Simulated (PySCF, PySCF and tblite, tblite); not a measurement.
# propionic acid (C₃H₆O₂): a path driven as rotation about a bond, and NMR exchange

How fast is rotation about a bond in propionic acid (C₃H₆O₂) (`CCC(=O)O`), and when do the exchanging lines merge?

Computed with tblite 0.8.0 (tight binding) and PySCF 2.14.0 (DFT, with response routines of our own); each step states its level. Atoms count from 0 throughout.

## (1) The molecule as given

11 atoms, charge 0, multiplicity 1; geometry from: force field or distance geometry start.

Bonds of the start (Å): C0–C1 1.51, C0–H5 1.11, C0–H6 1.09, C0–H7 1.10, C1–C2 1.52, C1–H8 1.08, C1–H9 1.10, C2–O3 1.22, C2–O4 1.34, O4–H10 0.97.

## (2) GFN2-xTB relaxation, start minimum

What the job is given:

```
{"job": {"xc": "GFN2-xTB", "basis": "xTB", "kind": "relax"}, "charge": 0, "multiplicity": 1}
C     -1.432200     0.199700     0.179700
C     -0.196700    -0.418000    -0.424800
C      1.070900     0.162300     0.174600
O      1.148500     1.043700     1.011200
O      2.169300    -0.390600    -0.350100
H     -2.342800    -0.242400    -0.264200
H     -1.479100     0.050400     1.260200
H     -1.460300     1.286500     0.000800
H     -0.176100    -0.258000    -1.495900
H     -0.198700    -1.500800    -0.214400
H      2.902700     0.069800     0.097000
```

The run is started by

```bash
> OMP_NUM_THREADS=1 python ens_run.py task.json out
```

This one command runs the whole study; its stages follow in the order run.

What it wrote:

```text
step      E/eV     max force
  0    -479.50071    1.325
  1    -479.52814    1.401
  2    -479.54268    0.370
  3    -479.54856    0.279
  4    -479.55587    0.216
  5    -479.55900    0.214
  6    -479.56197    0.123
  7    -479.56324    0.075
  8    -479.56389    0.058
  9    -479.56422    0.041
 10    -479.56440    0.032
 11    -479.56450    0.026
 12    -479.56460    0.025
 13    -479.56471    0.027
 14    -479.56478    0.019
 15    -479.56481    0.016
 16    -479.56483    0.016
 17    -479.56485    0.014
 18    -479.56487    0.014
 19    -479.56490    0.015
 20    -479.56492    0.014
 21    -479.56494    0.016
 22    -479.56497    0.014
 23    -479.56499    0.015
 24    -479.56500    0.011
 25    -479.56500    0.005
 26    -479.56501    0.004
 27    -479.56501    0.003
 28    -479.56501    0.003
 29    -479.56501    0.002
```

Relaxing gained 0.064 eV and moved the atoms by 0.04 Å on average (rms).

## (3) Relaxed scan, rotation

What the job is given:

```
{"job": {"xc": "GFN2-xTB", "basis": "xTB", "coordinate": [["t", [1, 2, 4, 10], 0.5], ["t", [3, 2, 4, 10], 0.5]], "kind": "drive"}, "charge": 0, "multiplicity": 1}
C     -1.456101     0.207346     0.182519
C     -0.196722    -0.412305    -0.405222
C      1.055320     0.183472     0.185708
O      1.108139     1.046809     1.017285
O      2.157823    -0.376588    -0.338551
H     -2.340596    -0.238746    -0.264127
H     -1.486370     0.050875     1.257477
H     -1.469548     1.278297    -0.001316
H     -0.153600    -0.264828    -1.486595
H     -0.166710    -1.489060    -0.224929
H      2.953789     0.017398     0.051788
```

What it wrote:

```text
point  coordinate     E/eV
  0    104.400     -479.53279
  1    119.000     -479.44259
  2    133.800     -479.31475
  3    148.900     -479.17493
  4    164.200     -479.05749
  5    179.800     -478.99464
  6    195.300     -479.00003
  7    210.700     -479.05877
  8    225.800     -479.14132
  9    240.600     -479.21908
 10    255.300     -479.27259
 11    270.000     -479.29051
```

The highest point is number 5, 12.4 kcal/mol above the first.

## (4) Nudged elastic band, leg 1

Changed since step 3:

```diff
@@ -1,2 +1,2 @@
-{"job": {"xc": "GFN2-xTB", "basis": "xTB", "coordinate": [["t", [1, 2, 4, 10], 0.5], ["t", [3, 2, 4, 10], 0.5]], "kind": "drive"}, "charge": 0, "multiplicity": 1}
+{"job": {"xc": "GFN2-xTB", "basis": "xTB", "kind": "neb"}, "charge": 0, "multiplicity": 1}
 C     -1.456101     0.207346     0.182519
```

What it wrote:

```text
image   E - E0 / eV
  0       0.0000
  1       0.1046
  2       0.3955
  3       0.5754
  4       0.4652
  5       0.3012
  6       0.2728
```

The highest point is number 3, 13.3 kcal/mol above the first.

## (5) Saddle search, leg 1

What the job is given:

```
{"job": {"xc": "GFN2-xTB", "basis": "xTB", "kind": "saddle"}, "charge": 0, "multiplicity": 1}
C     -1.445169     0.169865     0.183435
C     -0.126009    -0.357102    -0.364392
C      1.058156     0.388553     0.201728
O      1.008600     1.221019     1.052602
O      2.247650     0.064402    -0.415256
H     -2.283192    -0.357921    -0.264180
H     -1.484582     0.043408     1.262223
H     -1.541698     1.230152    -0.033606
H     -0.083048    -0.263051    -1.452386
H     -0.006012    -1.418708    -0.128075
H      2.655305    -0.720616    -0.042093
```

What it wrote:

```text
step      E/eV     max force
  0    -478.98962   0.0377
  1    -478.99147   0.1879
  2    -478.99096   0.0682
  3    -478.99170   0.0470
  4    -478.99206   0.1240
  5    -478.99199   0.0130
  6    -478.99223   0.0179
  7    -478.99234   0.0415
  8    -478.99229   0.0059
  9    -478.99235   0.0115
 10    -478.99238   0.0122
 11    -478.99238   0.0000
lowest wavenumbers (cm-1): -582.1 54.4 176.6 229.7 457.6 514.3
```

Point group C1; 1 imaginary mode, 582i cm⁻¹, carried by H10. Steps downhill from it reached both ends.

## (6) DFT refinement, start: B3LYP-D3(BJ)/def2-SVP

What the job is given:

```
{"job": {"xc": "B3LYP", "basis": "def2-SVP", "kind": "refine"}, "charge": 0, "multiplicity": 1}
C     -1.456101     0.207346     0.182519
C     -0.196722    -0.412305    -0.405222
C      1.055320     0.183472     0.185708
O      1.108139     1.046809     1.017285
O      2.157823    -0.376588    -0.338551
H     -2.340596    -0.238746    -0.264127
H     -1.486370     0.050875     1.257477
H     -1.469548     1.278297    -0.001316
H     -0.153600    -0.264828    -1.486595
H     -0.166710    -1.489060    -0.224929
H      2.953789     0.017398     0.051788
```

What it wrote:

```text
step      E/eV     max force
  0     -7298.49498   0.6687
  1     -7298.52551   0.1547
  2     -7298.52601   0.0624
  3     -7298.52557   0.1496
  4     -7298.52623   0.0398
  5     -7298.52627   0.0067
```

Run time: 22 s. Hardware: 1 thread of INTEL XEON PLATINUM 8581C at 2.30GHz, shared host.

Relaxing gained 0.031 eV and moved the atoms by 0.02 Å on average (rms).

**DFT refinement, saddle of leg 1: B3LYP-D3(BJ)/def2-SVP**

What the job is given:

```
{"job": {"xc": "B3LYP", "basis": "def2-SVP", "kind": "refine"}, "charge": 0, "multiplicity": 1}
C     -1.439357     0.148969     0.206773
C     -0.127127    -0.329222    -0.397783
C      1.062418     0.414218     0.157714
O      1.014292     1.328724     0.920428
O      2.261197    -0.021267    -0.366341
H     -2.277150    -0.383920    -0.235102
H     -1.443719    -0.017704     1.280927
H     -1.566069     1.213653     0.031408
H     -0.117562    -0.176412    -1.480404
H      0.017785    -1.398949    -0.224510
H      2.615291    -0.778091     0.106891
```

What it wrote:

```text
step      E/eV     max force
  0     -7297.91747   0.7057
  1     -7297.94341   0.1889
  2     -7297.94439   0.0177
  3     -7297.94402   0.0711
  4     -7297.94446   0.0170
  5     -7297.94445   0.0030
```

Run time: 22 s. Hardware: 1 thread of INTEL XEON PLATINUM 8581C at 2.30GHz, shared host.

Gain 0.027 eV; displacement 0.03 Å root mean square.

**DFT refinement, end: B3LYP-D3(BJ)/def2-SVP**

What the job is given:

```
{"job": {"xc": "B3LYP", "basis": "def2-SVP", "kind": "refine"}, "charge": 0, "multiplicity": 1}
C     -1.411711     0.161729     0.153256
C     -0.055242    -0.364076    -0.296275
C      1.084685     0.432419     0.312812
O      0.951848     1.358507     1.054398
O      2.315397     0.011810    -0.050753
H     -2.213149    -0.421253    -0.293111
H     -1.493805     0.106876     1.235205
H     -1.525023     1.201841    -0.139416
H      0.031384    -0.308761    -1.385943
H      0.062545    -1.411424    -0.001172
H      2.290201    -0.743394    -0.652305
```

What it wrote:

```text
step      E/eV     max force
  0     -7298.25752   0.6563
  1     -7298.28295   0.1691
  2     -7298.28350   0.0235
  3     -7298.28350   0.0036
```

Run time: 15 s. Hardware: 1 thread of INTEL XEON PLATINUM 8581C at 2.30GHz, shared host.

Gain 0.026 eV; displacement 0.02 Å root mean square.

## (7) Shieldings, start: PBE0/pcSseg-1

What the job is given:

```
{"job": {"kind": "nmr", "xc": "PBE0", "basis": "pcSseg-1", "pop": false}, "charge": 0, "multiplicity": 1}
C     -1.459952     0.210411     0.182823
C     -0.196315    -0.407781    -0.399525
C      1.071428     0.175345     0.182257
O      1.130017     1.035136     1.025541
O      2.173372    -0.386644    -0.358759
H     -2.357228    -0.242104    -0.265129
H     -1.503596     0.064523     1.272315
H     -1.488694     1.294713    -0.000970
H     -0.142627    -0.280808    -1.494598
H     -0.158951    -1.498745    -0.235710
H      2.937971     0.038623     0.065792
```

What it wrote:

```text
coarse grid: 9152 points
cycle   1  E = -267.8708111048  dE =  6.615e-01  |g| = 9.105e-01  |ddm| = 2.786e+00
cycle   2  E = -267.5582868801  dE =  3.125e-01  |g| = 1.593e+00  |ddm| = 1.677e+00
cycle   3  E = -268.0117611394  dE = -4.535e-01  |g| = 2.801e-01  |ddm| = 1.225e+00
cycle   4  E = -268.0258526499  dE = -1.409e-02  |g| = 6.845e-02  |ddm| = 2.055e-01
cycle   5  E = -268.0265477381  dE = -6.951e-04  |g| = 2.103e-02  |ddm| = 4.526e-02
cycle   6  E = -268.0266457348  dE = -9.800e-05  |g| = 4.385e-03  |ddm| = 1.688e-02
cycle   7  E = -268.0266496899  dE = -3.955e-06  |g| = 1.049e-03  |ddm| = 3.323e-03
final grid: 88272 points
cycle   8  E = -268.0759189483  dE = -9.831e-06  |g| = 1.244e-02  |ddm| = 1.981e-02
cycle   9  E = -268.0758697627  dE =  4.919e-05  |g| = 2.059e-02  |ddm| = 2.039e-02
cycle  10  E = -268.0759466835  dE = -7.692e-05  |g| = 2.646e-03  |ddm| = 1.353e-02
cycle  11  E = -268.0759480070  dE = -1.324e-06  |g| = 2.850e-04  |ddm| = 1.675e-03
cycle  12  E = -268.0759480186  dE = -1.157e-08  |g| = 1.192e-04  |ddm| = 2.114e-04
cycle  13  E = -268.0759480217  dE = -3.073e-09  |g| = 1.061e-05  |ddm| = 8.312e-05
cycle  14  E = -268.0759480217  dE = -2.410e-11  |g| = 1.766e-06  |ddm| = 1.019e-05
converged SCF energy = -268.0759480217

GIAO shielding tensors (ppm)
atom      isotropic    diamagn.    paramagn.     s11        s22        s33       span
  0 C      174.345     246.229     -71.884    167.226    173.251    182.560     15.334
  1 C      156.678     249.790     -93.112    141.660    149.162    179.212     37.552
  2 C        5.534     250.426    -244.892    -98.851     42.655     72.797    171.648
  3 O     -107.398     402.731    -510.128   -377.869   -222.934    278.611    656.480
  4 O      120.429     391.332    -270.903    -40.061    138.629    262.719    302.780
  5 H       30.397      28.387       2.010     25.861     27.994     37.336     11.475
  6 H       30.036      29.337       0.699     26.106     27.928     36.074      9.968
  7 H       30.048      29.332       0.715     26.124     27.926     36.093      9.969
  8 H       29.004      29.880      -0.875     24.456     28.799     33.757      9.302
  9 H       29.005      29.869      -0.864     24.467     28.785     33.763      9.296
 10 H       25.541      30.039      -4.498     20.148     22.777     33.699     13.551
```

Wall time 5.5 s (1 thread of INTEL XEON PLATINUM 8581C at 2.30GHz, shared host).

In short: HOMO -8.11 eV, LUMO 0.29 eV; dipole 1.59 D.

## (8) Shieldings, saddle of leg 1: PBE0/pcSseg-1

What the job is given:

```
{"job": {"kind": "nmr", "xc": "PBE0", "basis": "pcSseg-1", "pop": false}, "charge": 0, "multiplicity": 1}
C     -1.450793     0.152857     0.203455
C     -0.129335    -0.320302    -0.386195
C      1.079804     0.405825     0.163673
O      1.037093     1.306426     0.951738
O      2.269898    -0.014417    -0.394731
H     -2.296496    -0.395009    -0.238488
H     -1.472786     0.004536     1.293595
H     -1.597113     1.227348     0.018894
H     -0.097280    -0.196587    -1.483096
H      0.031082    -1.401869    -0.223716
H      2.625927    -0.768808     0.094871
```

What it wrote:

```text
coarse grid: 9152 points
cycle   1  E = -267.8329500738  dE =  6.631e-01  |g| = 9.484e-01  |ddm| = 2.775e+00
cycle   2  E = -267.4606074388  dE =  3.723e-01  |g| = 1.709e+00  |ddm| = 1.768e+00
cycle   3  E = -267.9909778552  dE = -5.304e-01  |g| = 2.642e-01  |ddm| = 1.292e+00
cycle   4  E = -268.0035277948  dE = -1.255e-02  |g| = 7.321e-02  |ddm| = 2.097e-01
cycle   5  E = -268.0043329878  dE = -8.052e-04  |g| = 2.048e-02  |ddm| = 5.042e-02
cycle   6  E = -268.0044242042  dE = -9.122e-05  |g| = 4.906e-03  |ddm| = 1.717e-02
cycle   7  E = -268.0044290436  dE = -4.839e-06  |g| = 1.161e-03  |ddm| = 3.614e-03
final grid: 88272 points
cycle   8  E = -268.0542471245  dE = -8.500e-06  |g| = 1.292e-02  |ddm| = 1.902e-02
cycle   9  E = -268.0541844960  dE =  6.263e-05  |g| = 2.253e-02  |ddm| = 2.186e-02
cycle  10  E = -268.0542771144  dE = -9.262e-05  |g| = 2.663e-03  |ddm| = 1.444e-02
cycle  11  E = -268.0542784835  dE = -1.369e-06  |g| = 2.567e-04  |ddm| = 1.786e-03
cycle  12  E = -268.0542784921  dE = -8.531e-09  |g| = 1.239e-04  |ddm| = 2.226e-04
cycle  13  E = -268.0542784953  dE = -3.200e-09  |g| = 1.109e-05  |ddm| = 8.629e-05
cycle  14  E = -268.0542784953  dE = -2.990e-11  |g| = 1.973e-06  |ddm| = 1.167e-05
converged SCF energy = -268.0542784953

GIAO shielding tensors (ppm)
atom      isotropic    diamagn.    paramagn.     s11        s22        s33       span
  0 C      173.872     246.536     -72.665    166.511    172.537    182.567     16.055
  1 C      150.388     251.070    -100.682    133.368    139.147    178.649     45.281
  2 C        1.057     249.381    -248.324   -115.376     55.269     63.278    178.654
  3 O     -208.521     401.850    -610.371   -584.882   -334.622    293.940    878.823
  4 O      171.443     392.595    -221.151     67.789    191.932    254.609    186.820
  5 H       30.409      28.599       1.810     25.922     28.050     37.255     11.333
  6 H       30.115      29.598       0.517     26.368     27.925     36.052      9.685
  7 H       29.937      29.336       0.601     26.133     27.771     35.907      9.774
  8 H       28.782      30.038      -1.257     24.594     28.708     33.043      8.449
  9 H       29.201      31.044      -1.843     24.988     29.262     33.353      8.365
 10 H       28.582      30.894      -2.311     23.171     24.436     38.140     14.968
```

Wall time 5.4 s (1 thread of INTEL XEON PLATINUM 8581C at 2.30GHz, shared host).

This run: HOMO -8.12 eV, LUMO -0.29 eV; dipole 3.22 D.

## (9) Shieldings, end: PBE0/pcSseg-1

What the job is given:

```
{"job": {"kind": "nmr", "xc": "PBE0", "basis": "pcSseg-1", "pop": false}, "charge": 0, "multiplicity": 1}
C     -1.418406     0.160972     0.152051
C     -0.055376    -0.355764    -0.288749
C      1.100598     0.432341     0.313840
O      0.974041     1.361663     1.061037
O      2.336052     0.011601    -0.052885
H     -2.227282    -0.431917    -0.300205
H     -1.517290     0.112662     1.246180
H     -1.548698     1.212991    -0.140399
H      0.046813    -0.320077    -1.389084
H      0.076737    -1.417414    -0.009623
H      2.269942    -0.742784    -0.655468
```

What it wrote:

```text
coarse grid: 9152 points
cycle   1  E = -267.8458449727  dE =  6.779e-01  |g| = 9.424e-01  |ddm| = 2.778e+00
cycle   2  E = -267.4430819404  dE =  4.028e-01  |g| = 1.743e+00  |ddm| = 1.961e+00
cycle   3  E = -268.0016194879  dE = -5.585e-01  |g| = 2.770e-01  |ddm| = 1.477e+00
cycle   4  E = -268.0152455523  dE = -1.363e-02  |g| = 7.970e-02  |ddm| = 2.136e-01
cycle   5  E = -268.0161845228  dE = -9.390e-04  |g| = 2.396e-02  |ddm| = 5.301e-02
cycle   6  E = -268.0163140957  dE = -1.296e-04  |g| = 4.811e-03  |ddm| = 1.957e-02
cycle   7  E = -268.0163186973  dE = -4.602e-06  |g| = 1.143e-03  |ddm| = 3.496e-03
final grid: 88272 points
cycle   8  E = -268.0664402792  dE = -1.223e-05  |g| = 1.239e-02  |ddm| = 2.106e-02
cycle   9  E = -268.0663887465  dE =  5.153e-05  |g| = 2.082e-02  |ddm| = 2.154e-02
cycle  10  E = -268.0664681516  dE = -7.941e-05  |g| = 2.481e-03  |ddm| = 1.398e-02
cycle  11  E = -268.0664693540  dE = -1.202e-06  |g| = 3.169e-04  |ddm| = 1.673e-03
cycle  12  E = -268.0664693678  dE = -1.381e-08  |g| = 1.396e-04  |ddm| = 2.617e-04
cycle  13  E = -268.0664693718  dE = -3.983e-09  |g| = 1.368e-05  |ddm| = 9.633e-05
cycle  14  E = -268.0664693719  dE = -4.013e-11  |g| = 2.151e-06  |ddm| = 1.352e-05
converged SCF energy = -268.0664693719

GIAO shielding tensors (ppm)
atom      isotropic    diamagn.    paramagn.     s11        s22        s33       span
  0 C      173.655     245.793     -72.139    165.208    173.282    182.474     17.267
  1 C      154.095     254.312    -100.217    132.518    149.373    180.393     47.874
  2 C       10.684     250.046    -239.362    -93.962     55.518     70.495    164.457
  3 O     -123.490     401.251    -524.741   -465.175   -221.173    315.878    781.053
  4 O      116.723     391.655    -274.932    -61.062    171.732    239.498    300.560
  5 H       30.438      28.711       1.728     25.944     28.063     37.307     11.363
  6 H       29.934      29.383       0.551     26.048     27.747     36.008      9.960
  7 H       29.943      29.374       0.569     26.060     27.746     36.022      9.962
  8 H       29.318      31.782      -2.463     25.034     29.302     33.619      8.585
  9 H       29.313      31.783      -2.470     25.036     29.288     33.615      8.579
 10 H       25.901      32.393      -6.492     21.617     25.636     30.450      8.834
```

Wall time 5.5 s (1 thread of INTEL XEON PLATINUM 8581C at 2.30GHz, shared host).

This run: HOMO -8.02 eV, LUMO 0.27 eV; dipole 4.33 D.

## (10) Barriers, rates and exchange

What the job is given:

```
{"job": {"smiles": "CCC(=O)O", "charge": 0, "mult": 1, "motion": "rotation", "what": "ester", "atoms": [2, 4], "drives": [{"terms": [["t", [1, 2, 4, 10], 0.5], ["t", [3, 2, 4, 10], 0.5]], "by": 180, "n": 12}], "study": "path", "level": {"kind": "nmr", "xc": "PBE0", "basis": "pcSseg-1"}, "fields": [90, 200, 800], "first": 4, "seed": 103, "refine": {"xc": "B3LYP", "basis": "def2-SVP"}, "kind": "path"}, "charge": 0, "multiplicity": 1}
C     -1.456101     0.207346     0.182519
C     -0.196722    -0.412305    -0.405222
C      1.055320     0.183472     0.185708
O      1.108139     1.046809     1.017285
O      2.157823    -0.376588    -0.338551
H     -2.340596    -0.238746    -0.264127
H     -1.486370     0.050875     1.257477
H     -1.469548     1.278297    -0.001316
H     -0.153600    -0.264828    -1.486595
H     -0.166710    -1.489060    -0.224929
H      2.953789     0.017398     0.051788
```

What it wrote:

```text
stationary points (kcal/mol above the start)
  n  kind          group   xTB      DFT    lowest mode
  0  minimum      Cs       0.00     0.00      26.7
  1  saddle       C1      13.21    13.57    -582.1
  2  minimum      Cs       6.29     5.89      56.5

GFN2-xTB energies: T/K, barrier G, reaction G (kcal/mol), k forward, k back (1/s)
 150.00    12.19     6.20   1.08e-05   1.18e+04
 200.00    12.22     6.23      0.368   2.37e+06
 250.00    12.26     6.26        200   5.89e+07
 298.15    12.30     6.28    1.2e+04   4.78e+08
 350.00    12.35     6.29   2.85e+05   2.42e+09
 400.00    12.40     6.31    2.8e+06   7.83e+09
 500.00    12.52     6.33   7.01e+07    4.1e+10

B3LYP-D3(BJ)/def2-SVP energies: T/K, barrier G, reaction G (kcal/mol), k forward, k back (1/s)
 150.00    12.40     5.51   5.33e-06        572
 200.00    12.43     5.54      0.216   2.44e+05
 250.00    12.47     5.56        131   9.57e+06
 298.15    12.51     5.58   8.41e+03   1.04e+08
 350.00    12.56     5.60    2.1e+05   6.61e+08
 400.00    12.61     5.62   2.15e+06   2.51e+09
 500.00    12.73     5.64   5.66e+07   1.65e+10

PBE0/pcSseg-1 + D3(BJ) energies: T/K, barrier G, reaction G (kcal/mol), k forward, k back (1/s)
 150.00    12.56     5.80   3.14e-06        893
 200.00    12.59     5.83      0.145   3.41e+05
 250.00    12.63     5.85       95.4   1.25e+07
 298.15    12.67     5.87   6.45e+03    1.3e+08
 350.00    12.72     5.89   1.68e+05      8e+08
 400.00    12.77     5.91   1.76e+06   2.97e+09
 500.00    12.89     5.93   4.83e+07   1.89e+10
```

Barriers by level (kcal/mol; entropies in cal/(mol K)). Zero-point and thermal terms come from xTB in every row. ΔG‡ leaves symmetry out; the rate counts equivalent paths (a factor of 2); effective ΔG‡, where given, is the barrier that would give that rate by Eyring's equation alone:

| level | ΔE‡ | with zero-point | ΔH‡ | ΔS‡ | ΔG‡ (298 K) | ΔE of reaction | k at 298 K (1/s) | effective ΔG‡ |
| --- | --- | --- | --- | --- | --- | --- | --- | --- |
| GFN2-xTB | 13.21 | 12.13 | 12.01 | -1.0 | 12.30 | 6.29 | 1.2e+04 | 11.89 |
| B3LYP-D3(BJ)/def2-SVP | 13.42 | 12.34 | 12.22 | -1.0 | 12.51 | 5.60 | 8.4e+03 | 12.10 |
| PBE0/pcSseg-1 + D3(BJ) | 13.57 | 12.50 | 12.38 | -1.0 | 12.67 | 5.89 | 6.4e+03 | 12.26 |

Sites that the driver pairs across this motion, and where their lines would merge (no couplings; faster rotations or exchange between molecules can average them sooner):

| nucleus | sites: shielding (ppm) | proton frequency (MHz) | spread (Hz) | coalescence (K) | lines at 298 K |
| --- | --- | --- | --- | --- | --- |
| ¹⁷O | O3: -107.4; O3 (end): -123.5 | 800 | 1746 | not given | – |
| ¹³C | C2: 5.5; C2 (end): 10.7 | 800 | 1036 | not given | – |
| ¹³C | C1: 156.7; C1 (end): 154.1 | 800 | 520 | not given | – |
| ¹⁷O | O4: 120.4; O4 (end): 116.7 | 800 | 402 | not given | – |
| ¹H | H10: 25.54; H10 (end): 25.90 | 800 | 288 | not given | – |
| ¹H | H8, H9: 29.00; H8, H9 (end): 29.32 | 800 | 249 | not given | – |
| ¹³C | C0: 174.3; C0 (end): 173.7 | 800 | 139 | not given | – |
| ¹H | H5, H6, H7: 30.16; H5, H6, H7 (end): 30.11 | 800 | 44 | not given | – |

Not given: the driver skips coalescence where one form holds under 8 % at the temperature found.

Rows that set an atom against itself at the end compare its shielding in the two forms.

Lines of quadrupolar nuclei are broad, so their coalescence could hardly be seen.

## (11) Summary of results

```
                        quantity                               value
barrier (PBE0/pcSseg-1 + D3(BJ))  ΔE‡ 13.6, ΔG‡(298 K) 12.7 kcal/mol
              barrier (GFN2-xTB)                   ΔE‡ 13.2 kcal/mol
                   rate at 298 K                         6.4e+03 s⁻¹
                 end of the path         5.9 kcal/mol from the start
```

What this shows: The barrier is 13.6 kcal/mol at the DFT level (xTB: 13.2); with thermal terms and the count of paths the DFT value gives a rate of 6.4e+03 s⁻¹ at 298 K. An error of 1.4 kcal/mol changes that rate tenfold.

Hardware for the timed runs behind this: one thread of Intel Xeon Platinum 8581C. The machines were shared with other jobs.
